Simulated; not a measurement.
**HCl ··· C2H4O**

The pair of HCl (SMILES Cl, atoms 1–2) and C2H4O (SMILES CC=O, atoms 3–9), both closed shells, in one local arrangement (a lower one may exist), relaxed at PBE0-D4/def2-TZVP:

```
9
angstrom
Cl 0.0328 0.4610 -3.4732
H -0.0923 -0.2682 -2.3876
C 0.0059 -0.0946 1.4784
C 0.0067 0.0355 -0.0012
O -0.1862 -0.8832 -0.7610
H -0.1935 -1.1200 1.7845
H -0.7454 0.5820 1.8978
H 0.9731 0.2385 1.8680
H 0.1990 1.0491 -0.4056
```

Computed with an electronic-structure code (basis: def2-TZVPPD, with def2-QZVPPD for the basis limit); correlated methods freeze the cores. B3LYP uses VWN-RPA correlation. Extrapolation: Hartree–Fock as exp(−7.88 √X), correlation as X^−2.97. Interaction energies count from these two fragments, frozen as in the pair, with the counterpoise correction; negative means bound.

(1) What is the interaction energy by CCSD(T) at an estimated basis limit (MP2 extrapolated from triple and quadruple zeta, plus CCSD(T) − MP2 in triple zeta)? (To be estimated.)

(2) Which atoms make the shortest contact between the fragments?

T1 diagnostic: at most 0.015.

## Answers

(1) The calculation gives: -28.0 kJ/mol. Hartree–Fock alone gives -15.1 kJ/mol at the basis limit. It counts from the two fragments frozen as in the pair.

The same quantity by other methods in triple zeta, and each one's difference from that estimate:
```csv
method,E_int (kJ/mol),difference
PBE-D4,-33.7,-5.7
revPBE-D4,-29.9,-1.9
BLYP-D4,-29.9,-1.9
r2SCAN-D4,-33.7,-5.7
B97M-V,-30.2,-2.2
PBE0-D4,-32.8,-4.8
B3LYP-D4,-30.6,-2.7
HSE06-D4,-32.7,-4.7
wB97X-V,-29.3,-1.4
wB97M-V,-28.6,-0.6
B2PLYP,-26.0,1.9
HF,-15.2,12.7
MP2,-27.6,0.4
CCSD,-22.1,5.9
CCSD(T),-24.4,3.6
```
Differences are method less estimate.

(2) H2 and O5, 1.74 Å apart.

Energy to bend the free fragments (PBE0-D4 minima) into their shapes in the pair, CCSD(T)/def2-TZVPPD: HCl 2.2 kJ/mol; C2H4O -0.1 kJ/mol. This must be added to the interaction energy to get the binding energy from relaxed fragments.

Basis-set superposition shift (counterpoise-corrected less uncorrected): CCSD(T) 3.6; MP2 3.6; HF 0.3; PBE0-D4 0.4; wB97M-V 0.3 kJ/mol.

For scale, one of the runs: CCSD(T)/def2-TZVPPD, 250 basis functions, launched by `dft run in.yaml --threads 4 --pin off --events-out ev --progress --plain --max-ram 9574MiB`. Hardware: 4 CPU threads of an AMD EPYC 9B45, shared host. Wall time 45 s; peak host memory 5.3 GiB.
